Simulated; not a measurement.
**Rock-salt NaBr: width of the whole s-p valence band by level of theory**

The width runs from the bottom of the Br 4s band to the top of the Br 4p band, and includes the gap between the two. No measured width is given.

```csv
level (code),value (eV)
LDA,12.87
BLYP,12.84
PBE,12.80
PBEsol,12.82
RPBE,12.75
r²SCAN,___
B3LYP (VWN-RPA form),13.74
HSE06,___
PBE0,___
r²SCAN0,14.21
Hartree–Fock,17.09
```

Task: What belongs in the gaps?

Result: 
- r²SCAN, value (eV): 13.23
- HSE06, value (eV): 13.87
- PBE0, value (eV): 13.92

Widths are read from band energies on the run's k points.  Values are at the measured cell. Cutoffs and k meshes differ between the levels. The program's density-functional and Hartree–Fock values are scalar-relativistic unless marked +SOC, with PAW data made under PBE.
